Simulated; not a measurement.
1T (CdI2-type) HfS2, treated with r²SCAN+rVV10 (plane waves, PAW).

Input:

Input:
```yaml
crystal:
  lattice:
    - [1.8152943987, -3.1441821292, 0.0]
    - [1.8152943987, 3.1441821292, 0.0]
    - [0.0, 0.0, 5.877039299]
  atoms:
    - { symbol: Hf, position: [0.0, 0.0, 0.0] }
    - { symbol: S, position: [0.3333333333, 0.6666666667, 0.2446474938] }
    - { symbol: S, position: [0.6666666667, 0.3333333333, 0.7553525062] }
basis:
  ecutwfc: 560
  ecutrho_ratio: 4
  xc_grid: 3
kpoints:
  mp_grid: { grid: [12, 12, 6] }
  band_path:
    path:
      - [0.0, 0.0, 0.0]
      - [0.05, 0.0, 0.0]
      - [0.1, 0.0, 0.0]
      - [0.15, 0.0, 0.0]
      - [0.2, 0.0, 0.0]
      - [0.25, 0.0, 0.0]
      - [0.3, 0.0, 0.0]
      - [0.35, 0.0, 0.0]
      - [0.4, 0.0, 0.0]
      - [0.45, 0.0, 0.0]
      - [0.5, 0.0, 0.0]
      - [0.466667, 0.066667, 0.0]
      - [0.433333, 0.133333, 0.0]
      - [0.4, 0.2, 0.0]
      - [0.366667, 0.266667, 0.0]
      - [0.333333, 0.333333, 0.0]
      - [0.30303, 0.30303, 0.0]
      - [0.272727, 0.272727, 0.0]
      - [0.242424, 0.242424, 0.0]
      - [0.212121, 0.212121, 0.0]
      - [0.181818, 0.181818, 0.0]
      - [0.151515, 0.151515, 0.0]
      - [0.121212, 0.121212, 0.0]
      - [0.090909, 0.090909, 0.0]
      - [0.060606, 0.060606, 0.0]
      - [0.030303, 0.030303, 0.0]
      - [0.0, 0.0, 0.125]
      - [0.0, 0.0, 0.25]
      - [0.0, 0.0, 0.375]
      - [0.0, 0.0, 0.5]
      - [0.05, 0.0, 0.5]
      - [0.1, 0.0, 0.5]
      - [0.15, 0.0, 0.5]
      - [0.2, 0.0, 0.5]
      - [0.25, 0.0, 0.5]
      - [0.3, 0.0, 0.5]
      - [0.35, 0.0, 0.5]
      - [0.4, 0.0, 0.5]
      - [0.45, 0.0, 0.5]
      - [0.5, 0.0, 0.5]
      - [0.466667, 0.066667, 0.5]
      - [0.433333, 0.133333, 0.5]
      - [0.4, 0.2, 0.5]
      - [0.366667, 0.266667, 0.5]
      - [0.333333, 0.333333, 0.5]
      - [0.30303, 0.30303, 0.5]
      - [0.272727, 0.272727, 0.5]
      - [0.242424, 0.242424, 0.5]
      - [0.212121, 0.212121, 0.5]
      - [0.181818, 0.181818, 0.5]
      - [0.151515, 0.151515, 0.5]
      - [0.121212, 0.121212, 0.5]
      - [0.090909, 0.090909, 0.5]
      - [0.060606, 0.060606, 0.5]
      - [0.030303, 0.030303, 0.5]
      - [0.5, 0.0, 0.375]
      - [0.5, 0.0, 0.25]
      - [0.5, 0.0, 0.125]
      - [0.333333, 0.333333, 0.375]
      - [0.333333, 0.333333, 0.25]
      - [0.333333, 0.333333, 0.125]
    npoints: 1
hamiltonian:
  xc: r2scan
  dispersion: rvv10
  pseudopotentials: { kind: paw }
scf:
  occupations: { method: fermi_dirac, width: 0.01 }
  convergence: { dr2_threshold: 0.0000000003 }
output:
  forces: true
  stress: true
  eigenvalues: true
  write_bands: true
```

The run printed, among other lines:

```
Crystal: 3 atoms, lattice volume = 67.088 Å³
Basis set: ecut = 560 eV, 1985 PW (Γ), exchange–correlation on 90×90×144 points (27 copies of the dense FFT grid, shifted against one another)
Bands: 23, of which v1, the nominal top of the filled ones, is band 19 counted from 1 (18 counted from 0)
Symmetry: 12 space group operations
Space group: P-3m1 (ITA 164), of the structure as read, at distance tolerance 4.1e-5 Å
k-points: 100 of 864
Functional: x = r2scan, c = r2scan + rvv10(b = 11.95, C = 0.0093); τ floored in thin density (d = 2e-4 eV/Å³)
SCF iter   1: F=—  HF=-17546.147685 eV  |F-HF|=—  |Δ(HF+E_count)|=         —  Δρ=6.31e-3  dr2=2.19e-2  dr2_τ=6.08e-2
SCF iter   2: F=—  HF=-17546.164165 eV  |F-HF|=—  |Δ(HF+E_count)|=   1.65e-2  Δρ=3.49e-3  dr2=1.23e-2  dr2_τ=7.78e-4
  ...
SCF iter   9: F=—  HF=-17546.162487 eV  |F-HF|=—  |Δ(HF+E_count)|=   1.74e-9  Δρ=6.05e-7  dr2=3.63e-10  dr2_τ=2.23e-11
SCF iter  10: F=-17546.162487 eV  HF=-17546.162487 eV  |F-HF|=0.00e0  |Δ(HF+E_count)|=  6.55e-11  Δρ=1.18e-7  dr2=1.27e-11  dr2_τ=9.92e-13
SCF 1 converged in 10 iterations: F = -17546.162487 eV  dr2 = 1.27e-11
SCF converged after 10 iterations
Free energy (F): -17546.162487 eV
Internal energy: -17546.162487 eV  (E = F + TS)
E sigma→0 (E₀):  -17546.162487 eV
Fermi energy:    9.492913 eV
--- Forces (eV/Å), atoms counted from 1 ---
  atom   1  Hf     0.00000000     0.00000000     0.00000000
  atom   2  S      0.00000000    -0.00000000     0.00078869
  atom   3  S      0.00000000     0.00000000    -0.00078869
--- Stress (GPa, compression-positive) ---
       -0.011098      -0.000000       0.000000
       -0.000000      -0.011098       0.000000
        0.000000       0.000000       0.017963
  P = ⅓ Tr σ = -0.0014 GPa (-0.014 kbar)
```

The PAW data were made under PBE.

Cost on a shared machine: roughly 40 core-seconds.
